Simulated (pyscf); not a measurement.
Elementary routes open to F–SiH₃ + H₂N–SiH₃ in the gas phase (singlet surface):
A. H₃Si–NH–SiH₃ + HF (F–Si, H–N broken; N–Si, F–H formed)
B. H₂N–SiH₂–F + SiH₄ (N–Si, H–Si broken; N–Si, H–Si formed)

Structures and frequencies: ωB97X-D3(BJ)/def2-SVP in PySCF.

Rank the routes by free-energy barrier at 900 K, lowest first, for ωB97M-D3(BJ)/def2-TZVP energies (ideal gas, 1 atm, RRHO with modes under 100 cm⁻¹ raised to 100, one conformer, R ln 2 for chiral ones without a mode under 150 cm⁻¹).

B (2.46 eV), A (2.70 eV)

Route B is the fastest of these, ahead of the next by 0.24 eV. The most stable products are those of B (ΔG = -0.21 eV), so kinetics and thermodynamics agree. At 298 K B is still the fastest. A: On the reactant side the descent ends in a complex (not fully relaxed), 0.18 eV under the separated species and 1.32 eV under the saddle at ωB97X-D3(BJ)/def2-TZVP. On the product side the descent ends in a complex, 0.33 eV under the separated species and 0.76 eV under the saddle at ωB97X-D3(BJ)/def2-TZVP. B: On the reactant side the descent ends in a complex (not fully relaxed), 0.18 eV under the separated species and 0.86 eV under the saddle at ωB97X-D3(BJ)/def2-TZVP. Only these routes are compared; each barrier is that of the saddle found, and lower ones may exist.
